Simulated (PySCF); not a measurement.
SMILES C(CCCC)C (GFN2-xTB optimised geometry):

```
20

C     -0.316     0.267     3.801
C      0.178     0.943     2.527
C     -0.253     0.182     1.276
C      0.252     0.853     0.000
C     -0.252     0.183    -1.279
C      0.314    -1.218    -1.486
H     -1.402     0.207     3.804
H      0.082    -0.742     3.876
H     -0.001     0.826     4.679
H     -0.213     1.963     2.483
H      1.268     1.009     2.551
H      0.130    -0.838     1.334
H     -1.344     0.127     1.246
H      1.344     0.853     0.000
H     -0.077     1.896     0.000
H     -1.343     0.133    -1.254
H      0.030     0.805    -2.132
H      1.402    -1.194    -1.474
H     -0.008    -1.617    -2.446
H     -0.025    -1.896    -0.708
```

Computed with PBE0/def2-SVP in PySCF.

Question: What are the frontier orbital energies and the dipole moment?

Answer: HOMO-2 -9.00 eV, HOMO-1 -8.87 eV, HOMO -8.59 eV, LUMO 1.88 eV, LUMO+1 2.27 eV; dipole moment 0.05 D.

On the same geometry PBE/def2-SVP in PySCF gives HOMO-2 -7.57 eV, HOMO-1 -7.44 eV, HOMO -7.19 eV, LUMO 1.03 eV, LUMO+1 1.41 eV; dipole moment 0.05 D.

Meta-Löwdin charges at PBE0/def2-SVP: C1 -0.30, C2 -0.16, C3 -0.17, C4 -0.17, C5 -0.16, C6 -0.30, H7 0.09, H8 0.09, H9 0.10, H10 0.09, H11 0.09, H12 0.08, H13 0.08, H14 0.08, H15 0.09, H16 0.09, H17 0.09, H18 0.09, H19 0.10, H20 0.10.
